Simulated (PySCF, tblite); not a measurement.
# SiPH6+: changes of charge, part 3 of 3

tblite 0.8.0 and PySCF 2.14.0. Atoms count from 0. The steps go on from the part before.

### 26 Single point (SiPH₆ radical): B3LYP-D3(BJ)/def2-SV(P)

Geometry: B3LYP-D3(BJ)/def2-SVP, that of another charge or spin state.

What the job is given:

```
{"job": {"kind": "sp", "xc": "B3LYP", "basis": "def2-SV(P)", "d3": "d3bj", "grid": 2}, "charge": 0, "multiplicity": 2}
Si    -1.253114     0.128726    -0.033298
P      1.070966    -0.105354     0.017812
H     -1.646146    -0.894443    -1.026339
H     -1.413467     1.535130    -0.462027
H     -1.623169    -0.161964     1.368843
H      1.498622    -1.389360     0.419711
H      1.706046     0.790415     0.905151
H      1.686950     0.114578    -1.233296
```

What it wrote:

```text
coarse grid: 6968 points
cycle   1  E = -634.0557114354  dE = -7.447e-02  |g| = 9.800e-02  |ddm| = 3.928e+00
cycle   2  E = -634.0549612784  dE =  7.502e-04  |g| = 1.039e-01  |ddm| = 2.466e+00
cycle   3  E = -634.0677618536  dE = -1.280e-02  |g| = 1.586e-02  |ddm| = 1.248e+00
cycle   4  E = -634.0679465652  dE = -1.847e-04  |g| = 4.296e-03  |ddm| = 3.436e-02
cycle   5  E = -634.0679694575  dE = -2.289e-05  |g| = 1.809e-03  |ddm| = 4.572e-02
cycle   6  E = -634.0679729874  dE = -3.530e-06  |g| = 6.680e-04  |ddm| = 7.617e-03
final grid: 56088 points
cycle   7  E = -634.1414503285  dE = -2.136e-06  |g| = 6.988e-04  |ddm| = 1.893e-02
cycle   8  E = -634.1414503628  dE = -3.428e-08  |g| = 7.086e-04  |ddm| = 7.561e-03
cycle   9  E = -634.1414507909  dE = -4.281e-07  |g| = 6.586e-05  |ddm| = 4.797e-03
cycle  10  E = -634.1414508071  dE = -1.617e-08  |g| = 3.799e-05  |ddm| = 1.892e-03
cycle  11  E = -634.1414508141  dE = -7.075e-09  |g| = 1.993e-05  |ddm| = 1.260e-03
converged SCF energy = -634.1414508141
```

Run time: 0.99 s. Hardware: 1 thread of Intel Xeon 6975P-C, shared host.

Energy -634.141451 Eh. This run belongs to a set with a faulty input, which the set's summary names.

### 27 Single point (SiPH6+): B3LYP-D3(BJ)/def2-SV(P)

Geometry: B3LYP-D3(BJ)/def2-SVP, that of another charge or spin state.

What the job is given:

```
{"job": {"kind": "sp", "xc": "B3LYP", "basis": "def2-SV(P)", "d3": "d3bj", "grid": 2}, "charge": 1, "multiplicity": 1}
Si    -1.665549    -0.074507    -0.261799
P      1.542878     0.252024     0.362891
H     -2.572104    -0.920489    -1.102352
H     -1.794715     1.361291    -0.648855
H     -1.983002    -0.259064     1.185031
H      1.752696    -1.144715     0.567360
H      2.857947     0.612992     0.813134
H      1.922391     0.208166    -1.012130
```

What it wrote:

```text
coarse grid: 6968 points
cycle   1  E = -633.8110608829  dE = -5.379e-02  |g| = 2.560e-01  |ddm| = 2.233e+00
cycle   2  E = -633.7765753187  dE =  3.449e-02  |g| = 3.589e-01  |ddm| = 1.103e+00
cycle   3  E = -633.8408649574  dE = -6.429e-02  |g| = 9.198e-02  |ddm| = 7.434e-01
cycle   4  E = -633.8449182126  dE = -4.053e-03  |g| = 1.241e-02  |ddm| = 1.861e-01
cycle   5  E = -633.8449656832  dE = -4.747e-05  |g| = 3.797e-03  |ddm| = 2.106e-02
cycle   6  E = -633.8449748279  dE = -9.145e-06  |g| = 7.775e-04  |ddm| = 7.244e-03
final grid: 56088 points
cycle   7  E = -633.9187828102  dE = -9.252e-07  |g| = 1.047e-03  |ddm| = 6.329e-03
cycle   8  E = -633.9187821570  dE =  6.532e-07  |g| = 1.562e-03  |ddm| = 4.585e-03
cycle   9  E = -633.9187833119  dE = -1.155e-06  |g| = 8.597e-05  |ddm| = 2.880e-03
cycle  10  E = -633.9187833156  dE = -3.718e-09  |g| = 1.823e-05  |ddm| = 1.638e-04
converged SCF energy = -633.9187833156
```

Wall time 0.59 s (1 thread of Intel Xeon 6975P-C, shared host).

Energy -633.918783 Eh. This run belongs to a set with a faulty input, which the set's summary names.

### 28 Single point (SiPH6 radical, P.[SiH3]): B3LYP-D3(BJ)/def2-SV(P)

Geometry: B3LYP-D3(BJ)/def2-SVP.

Settings changed since step 27:

```diff
@@ -1,2 +1,2 @@
-{"job": {"kind": "sp", "xc": "B3LYP", "basis": "def2-SV(P)", "d3": "d3bj", "grid": 2}, "charge": 1, "multiplicity": 1}
+{"job": {"kind": "sp", "xc": "B3LYP", "basis": "def2-SV(P)", "d3": "d3bj", "grid": 2}, "charge": 0, "multiplicity": 2}
 Si    -1.665549    -0.074507    -0.261799
```

What it wrote:

```text
final grid: 56088 points
cycle   1  E = -634.1938861249  dE = -1.514e-02  |g| = 1.322e-01  |ddm| = 6.765e-01
cycle   2  E = -634.1991551215  dE = -5.269e-03  |g| = 1.095e-01  |ddm| = 4.967e-01
cycle   3  E = -634.2091489238  dE = -9.994e-03  |g| = 4.915e-03  |ddm| = 2.042e-01
cycle   4  E = -634.2091752329  dE = -2.631e-05  |g| = 1.736e-03  |ddm| = 1.261e-02
cycle   5  E = -634.2091794136  dE = -4.181e-06  |g| = 3.016e-04  |ddm| = 5.243e-03
cycle   6  E = -634.2091795666  dE = -1.530e-07  |g| = 9.624e-05  |ddm| = 1.079e-03
cycle   7  E = -634.2091795765  dE = -9.893e-09  |g| = 4.127e-05  |ddm| = 3.049e-04
converged SCF energy = -634.2091795765
```

Run time: 1.1 s. Hardware: 1 thread of Intel Xeon 6975P-C, shared host.

Energy -634.209180 Eh. This run belongs to a set with a faulty input, which the set's summary names.

### 29 Changes of charge: B3LYP-D3(BJ)/ma-def2-TZVP

This step combines the energies above: geometries from B3LYP-D3(BJ)/def2-SVP, zero-point and thermal terms from B3LYP-D3(BJ)/def2-SVP.

What the job is given:

```
{"job": {"kind": "rx", "dirs": [-1], "geom": {"xc": "B3LYP", "basis": "def2-SVP", "d3": "d3bj", "grid": 1}, "hess": 1, "level": {"xc": "B3LYP", "basis": "ma-def2-TZVP", "d3": "d3bj", "basis_products": "def2-SV(P)"}}, "charge": 1, "multiplicity": 1}
Si    -1.253114     0.128726    -0.033298
P      1.070966    -0.105354     0.017812
H     -1.646146    -0.894443    -1.026339
H     -1.413467     1.535130    -0.462027
H     -1.623169    -0.161964     1.368843
H      1.498622    -1.389360     0.419711
H      1.706046     0.790415     0.905151
H      1.686950     0.114578    -1.233296
```

Output (the driver's rows laid out field by field):

```text
ionisation and electron attachment, B3LYP-D3(BJ)/ma-def2-TZVP // B3LYP-D3(BJ)/def2-SVP

row 1
  change                  reduction
  charge                  0
  multiplicity            2
  vertical_ev             -2.8675
  vertical_s2             0.753
  formula                 H6PSi
  smiles                  P.[SiH3]
  kept                    no
  pieces                  2
  point_group             Cs
  adiabatic_electronic_ev -1.0245
  adiabatic_ev            -0.8807
  free_energy_ev          -0.7541
  s2                      0.752
  bonds_moved             0 1 2.336 3.285; 1 6 1.412 1.436; 0 2 1.479 1.498; 1 5 1.412 1.427
  spin_on                 0 Si 0.9
  charge_moved            1 P -0.312; 0 Si -0.267; 6 H -0.094; 5 H -0.084
  vertical_back_ev        7.9021
  relaxation_parent_ev    8.9266
  relaxation_ion_ev       1.843
  reorganisation_ev       10.7696
```

It took 4.2 s on 1 thread of Intel Xeon 6975P-C, shared host.

Diagnosis: the input is at fault (the products take a smaller basis than the parent), so its values are no properties of the molecule.

### 30 Results

This closing draws on all 3 parts.

| quantity | value |
| --- | --- |
| strongest single infrared mode (GFN2-xTB) | 719 cm⁻¹, 367 km/mol |
| zero-point energy (GFN2-xTB) | 30.6 kcal/mol |
| point group | C3v |
| rotational constants (main isotopes) | 44.36, 4.98, 4.98 GHz |
| energy given off on adding an electron (B3LYP-D3(BJ)/ma-def2-TZVP) | vertical 4.11 eV, adiabatic 5.62 eV |
| energy given off on adding an electron (HSE06/ma-def2-TZVP) | vertical 4.07 eV, adiabatic 5.53 eV |
| runs | 0 failed, 1 ended on unsound input |

What this shows: No mode is imaginary among the 18: a minimum at this level. The strongest single mode, at 719 cm⁻¹, has its largest shares on H4, H3 and H2 (the list is cut at 3 atoms). GFN2-xTB is a fitted tight-binding method: band positions and strengths are rough. Its intensities can rank the bands wrongly. Over 6 steps the energy fell by 0.127 eV; of the close pairs, P1–H7 changed most, 1.378 to 1.412 Å (B3LYP/def2-SVP). At B3LYP-D3(BJ)/ma-def2-TZVP, relaxation with the zero-point term after reduction moves the energy given off from 4.11 eV (vertical) to 5.62 eV (adiabatic, with zero-point energy).
